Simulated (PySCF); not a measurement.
**Identify the compound**

Molecular formula: C3H5N. Simulated spectra:

¹H NMR (400 MHz, computed): δ 3.32 (d, J = 3.6 Hz, 2H), 2.10 (t, J = 3.6 Hz, 1H), 0.41 (br s, 2H).

¹³C{¹H} NMR (computed): δ 88.5 (C), 76.2 (CH), 34.2 (CH2).

[PySCF: J: B3LYP/pcJ-1; structure optimised with PBE0-D3(BJ)/def2-SVP; shielding tensors at PBE0/pcSseg-1 (GIAO); a single conformation; gas phase; no relativistic terms; one averaged value for each set of equivalent atoms]

References, each an isolated molecule treated in the same way: TMS for ¹H, ¹³C.

Choose the structure that fits.
A. CCC#N
B. C[C@@H]1C=N1
C. C=CN=C
D. CC1=NC1
E. C#CCN

Answers

E. 

1. Rings plus π bonds: 2 (no ring in the answer).
2. 3 carbon signals for 3 carbons: no two carbons are equivalent.
3. Carbon types of the structure: 1 × C, 1 × CH, 1 × CH2, leaving 2 H on heteroatoms.
4. δC 88.5: alkyne carbon; sp carbons lie upfield of alkene carbons because the cylindrical π system leaves one tensor component strongly shielded.
5. δC 76.2: terminal alkyne carbon; the triple bond shields along its axis, which puts it between sp3 and sp2 carbons.
6. δC 34.2: propargylic sp3 CH2 bonded to N; deshielded by the electronegative neighbour.
7. δH 2.10: hydrogen on a terminal alkyne carbon; it lies on the axis of the triple bond, in its shielding cone.
8. δH 0.41: hydrogen on an amine nitrogen; labile proton, position sensitive to the medium.

The others: C[C@@H]1C=N1 would give 3 signals for carbon-bound and other non-exchanging H, not 2; CCC#N has carbons computed at 124.9, 12.8, 12.3, with a different DEPT pattern; C=CN=C would give 5 signals for carbon-bound and other non-exchanging H, not 2; CC1=NC1 has carbons computed at 172.6, 21.8, 16.0, with a different DEPT pattern.

The OH or NH signal is concentration- and solvent-dependent in practice; the value given is the gas-phase one. Multiplet labels drop couplings under 1 Hz and merge nearly equal ones. Shifts are as computed. Against solution values, carbons near 30 ppm lie about +2 ppm off and those near 130 ppm about +5 ppm. Of 1211 compounds with measured shifts, 218 miss one by over three times the rms of a fit or turn the order of signals round; such compounds aren't used in these exercises. Couplings to exchangeable protons are dropped.

Wall time of the runs with 9 atoms in the input: PBE0/pcSseg-1 NMR shielding (5 runs), 4.3 to 6.5 s each; B3LYP/pcJ-1 indirect spin-spin coupling, 17 s. They ran on one thread of Arm Neoverse V1 (where recorded). This isn't a like-for-like benchmark. Some hosts were shared with other jobs.
